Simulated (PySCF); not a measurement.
Spectrum to structure. Method: PySCF, TDDFT CAM-B3LYP/def2-SVPD, vertical, gas phase, core orbitals frozen in the response. Geometries: PBE0-D3(BJ)/def2-SVP, one conformer each.

| state | E (eV) | λ (nm) | f |
| --- | --- | --- | --- |
| S1 | 7.24 | 171.3 | 0.0042 |
| S2 | 7.47 | 165.9 | 0.311 |
| S3 | 7.48 | 165.8 | 0.083 |
| S4 | 8.08 | 153.5 | 0.010 |
| S5 | 8.60 | 144.2 | 0.0036 |
| S6 | 8.86 | 140.0 | 0.0000 |
| S7 | 9.16 | 135.3 | 0.026 |
| S8 | 9.27 | 133.8 | 0.0026 |
| S9 | 9.35 | 132.6 | 0.0004 |
| S10 | 9.80 | 126.6 | 0.0051 |

Problem. Which candidate is it? All have the formula C3H4F2.
A. `C(=C\F)/CF`
B. `FC1(F)CC1`
C. `C/C(F)=C/F`
D. `F[C@@H]1C[C@H]1F`
E. `[C@H]1(F)C[C@H]1F`

Solution. A. Its S1 lies at 7.24 eV; the nearest of the others has S1 at 7.54 eV. S1 is HOMO→LUMO+1 (91%). Löwdin shares by element: HOMO carbon 74%, fluorine 15% or more; LUMO carbon 66% or more, fluorine 8% or more, hydrogen 7% or more (atoms not listed hold the other 19%). At the same level the other candidates give, for their lowest levels:
- `F[C@@H]1C[C@H]1F`: 7.84 eV (f 0.003); 8.29 eV (f 0.000); 8.46 eV (f 0.018); 8.81 eV (f 0.004); 8.95 eV (f 0.019); T1 7.43 eV; HOMO -9.89, LUMO 1.58 eV
- `FC1(F)CC1`: 8.23 eV (f 0.020); 8.62 eV (f 0.000); 8.80 eV (f 0.002); 9.12 eV (f 0.006); 9.22 eV (f 0.015); T1 8.10 eV; HOMO -9.91, LUMO 1.42 eV
- `F[C@@H]1C[C@@H]1F`: 7.54 eV (f 0.001); 7.91 eV (f 0.001); 8.44 eV (f 0.009); 8.73 eV (f 0.000); 8.89 eV (f 0.023); T1 7.15 eV; HOMO -9.84, LUMO 1.22 eV
- `C/C(F)=C/F`: 6.45 eV (f 0.013); 7.33 eV (f 0.004); 7.51 eV (f 0.415); 7.94 eV (f 0.000); 8.77 eV (f 0.003); T1 4.35 eV; HOMO -8.63, LUMO 1.16 eV

The values belong to the conformer `[F:1]/[CH:2]=[CH:3]/[CH2:4][F:5]`: C2–C3–C4–F5 0°.
Triplets come from the Tamm–Dancoff approximation.

Timing: 5 timed runs behind this (TDDFT CAM-B3LYP/def2-SVPD; inputs of 9 atoms) needed 19 to 28 s of wall time each (median 27 s), on one thread (processor not recorded).
